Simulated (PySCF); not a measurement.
C4H7NO.
SMILES: `C=C(C)NC=O`

Level of theory: TDDFT wB97X-D/def2-SVPD, vertical, gas phase, core orbitals frozen in the response (PySCF). The structure is a single PBE0-D3(BJ)/def2-SVP conformer in the gas phase; no vibrational or solvent corrections. Torsions of this conformer, `[CH2:1]=[C:2]([CH3:3])[NH:4][CH:5]=[O:6]`: C1–C2–N4–C5 180°, C2–N4–C5–O6 0°.

Q: Predict the UV-vis stick spectrum at this level.

A: 

| state | E (eV) | ν̃ (cm⁻¹) | f | \|μ\| (D) | symmetry | main configurations (H = HOMO, L = LUMO) |
| --- | --- | --- | --- | --- | --- | --- |
| S1 | 5.44 | 43840 | 0.0015 | 0.27 | – | H-1→L (82%), H-1→L+3 (16%) |
| S2 | 5.97 | 48110 | 0.506 | 4.73 | A′ | H→L (96%) |
| S3 | 6.23 | 50280 | 0.0039 | 0.41 | A″ | H→L+1 (92%) |
| S4 | 7.24 | 58370 | 0.024 | 0.94 | A″ | H→L+2 (84%) |
| S5 | 7.31 | 58930 | 0.031 | 1.06 | A′ | H→L+3 (93%) |
| S6 | 7.66 | 61810 | 0.042 | 1.20 | A′ | H-1→L+1 (76%), H-1→L+2 (9%) |

The lowest singlet lies at 5.44 eV (228 nm, ultraviolet) and is very weak; its leading configuration is HOMO-1→LUMO (82%). The most intense listed level is S2 at 5.97 eV (208 nm, f = 0.506), 0.53 eV above S1. Löwdin shares by element: HOMO carbon 55% or more, nitrogen 20%, oxygen 10% (atoms not listed hold the other 16%); LUMO carbon 57% or more, oxygen 17% (atoms not listed hold the other 25%). The listed states span 2.23 eV, and the widest gap between neighbours is 1.00 eV (S3 to S4). Orbital energies (eV): HOMO-3 -12.52, HOMO-2 -11.45, HOMO-1 -9.73, HOMO -8.51, LUMO 1.31, LUMO+1 2.01, LUMO+2 2.80. Of the 6 states listed, 4 reach f = 0.01 and none stays under 0.0005. Symmetry labels in Cs follow from the direction of the transition dipole and are given only for states with f of 0.002 or more. Only the lowest 6 singlets were computed, as vertical energies without vibronic structure.

Hardware: an Intel Xeon Platinum 8488C with one thread, no GPU, shared host with 192 logical CPUs at a one-minute load of 46. Cost: 26 s, 0.79 GiB resident at most.
